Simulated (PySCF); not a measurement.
# C2H6Si (Si(vinyl)H3) at PBE/aug-cc-pVDZ

What is the vertical ionisation energy of C2H6Si (Si(vinyl)H3) at PBE/aug-cc-pVDZ? Input form: a Python script.

The results are computed with PySCF 2.14.0.

### Step 1. The system as given

C2H6Si has 9 atoms, charge 0, and is taken as a singlet. SMILES: `[H][Si]([H])([H])C=C`. The shape is that of a GFN2-xTB optimisation.

Bond lengths: Si1–C2 1.884 Å, C2–C3 1.324 Å, C2–H4 1.084 Å, C3–H5 1.079 Å, C3–H6 1.081 Å, Si1–H7 1.465 Å, Si1–H8 1.464 Å, Si1–H9 1.465 Å. Some angles: Si1–C2–C3 124.3°, Si1–C2–H4 117.8°, C3–C2–H4 117.9°, C2–Si1–H7 109.8°, C2–Si1–H8 108.5°, C2–Si1–H9 109.8°, C2–C3–H5 121.6°, C2–C3–H6 122.8°, H7–Si1–H8 109.8°, H7–Si1–H9 109.2°.

### Step 2. The energy at PBE/aug-cc-pVDZ

Input file run.py:

```python
# Si(vinyl)H3
from pyscf import gto, dft

mol = gto.M(
    atom='''
Si    -0.176760     0.316070    -1.261420
C     -0.191950     0.308490     0.622900
C      0.365850    -0.631300     1.369960
H     -0.690650     1.127900     1.127610
H      0.875990    -1.474390     0.930930
H      0.342230    -0.611560     2.450050
H      1.205630     0.321280    -1.746530
H     -0.869240     1.519950    -1.725950
H     -0.861100    -0.876430    -1.767560
''',
    charge=0,
    basis='aug-cc-pvdz',
    verbose=3,
    max_memory=1860,
)

mf = dft.RKS(mol)
mf.xc = 'pbe'
mf.conv_tol = 1e-10
mf.grids.level = 0
mf.kernel()
if not mf.converged:
    mf = mf.newton().run(mf.mo_coeff, mf.mo_occ)

e_final = mf.e_tot
print(f'total energy: {e_final:.8f} hartree')
```

Started as:

```console
$ OMP_NUM_THREADS=1 python run.py
```

The log of the run:

```text
converged SCF energy = -368.994728202337
total energy: -368.99472820 hartree
```

Run time: 3.3 s. Hardware: 1 thread of Arm Neoverse V1, shared host; peak memory 0.41 GiB.

### Step 3. The doublet cation at the same level

Input file input.py:

```python
from pyscf import gto, dft

mol = gto.M(
    atom='''
Si  -0.176760   0.316070  -1.261420
C   -0.191950   0.308490   0.622900
C    0.365850  -0.631300   1.369960
H   -0.690650   1.127900   1.127610
H    0.875990  -1.474390   0.930930
H    0.342230  -0.611560   2.450050
H    1.205630   0.321280  -1.746530
H   -0.869240   1.519950  -1.725950
H   -0.861100  -0.876430  -1.767560
''',
    verbose=3,
    basis='aug-cc-pvdz',
    max_memory=1860,
    spin=1,
    charge=1,
)

mf = dft.UKS(mol, xc='pbe')
mf.conv_tol = 1e-10
mf.grids.level = 0
mf.kernel()
if not mf.converged:
    mf = mf.newton().run(mf.mo_coeff, mf.mo_occ)

energy = mf.e_tot
print('E(%s) = %.9f' % ('PBE', energy))
```

Started as:

```console
$ OMP_NUM_THREADS=1 python input.py
```

The log of the run:

```text
converged SCF energy = -368.627309209776  <S^2> = 0.75284112  2S+1 = 2.0028391
E(PBE) = -368.627309210
```

Wall time 4.2 s (1 thread of Arm Neoverse V1, shared host); peak memory 0.41 GiB.

### Step 4. Outcome

At PBE/aug-cc-pVDZ:

| quantity | value |
| --- | --- |
| singlet C2H6Si: total energy | -368.99473 Eh |
| singlet C2H6Si: dipole moment | 0.56 D |
| singlet C2H6Si: HOMO energy | -6.80 eV |
| singlet C2H6Si: LUMO energy | -1.58 eV |
| singlet C2H6Si: HOMO–LUMO gap | 5.22 eV |
| doublet cation: total energy | -368.62731 Eh |
| doublet cation: HOMO energy (highest over α and β) | -13.79 eV |
| doublet cation: LUMO energy (lowest over α and β) | -13.14 eV |
| doublet cation: ⟨S²⟩ | 0.753 |
| vertical ionisation energy (to the doublet cation) | 9.998 eV |

The vertical ionisation energy comes to 10.00 eV (965 kJ/mol). −ε(HOMO) before ionisation, 6.80 eV, is 3.20 eV below this ionisation energy. Mulliken charges (doublet cation) run from -0.65 on Si1 to +0.89 on C3; in a basis this large or diffuse they mean little.
